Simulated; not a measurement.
SiMo3 (A15 (Cr3Si type), Pm-3n), LDA (plane waves, PAW), all energies at zero smearing, with the estimated change up to a 700 eV cutoff added, with one set of potentials and settings (totals compare only within such a set). Cell of 8 atoms (6 Mo, 2 Si): -30277.432 eV.

| element | reference phase | E (eV/atom) |
|---|---|---|
| Mo | Im-3m, 1 atoms in the cell | -4842.8590 |
| Si | Fd-3m, 2 atoms in the cell | -608.6481 |

Formation energy per atom, worked out: (-30277.432 − 6×(-4842.8590) − 2×(-608.6481))/8 = -0.373 eV/atom (-36 kJ per mol of atoms), at 0 K, without zero-point energy or fitted corrections.

Measured, for comparison: ΔH_f (eV/atom) -0.32 [room temperature; 298 K; as given in CRC Handbook of Chemistry and Physics, Standard Thermodynamic Properties of Chemical Substances] against -0.37. The calculation is for a static lattice.

The LDA relaxation kept the symmetry of its start; of distortions, only those at the zone centre were tested. No spin polarisation was allowed. The references are the lowest solids computed at this level, not always the standard phases.

Potentials: the later of the program's two PAW sets.
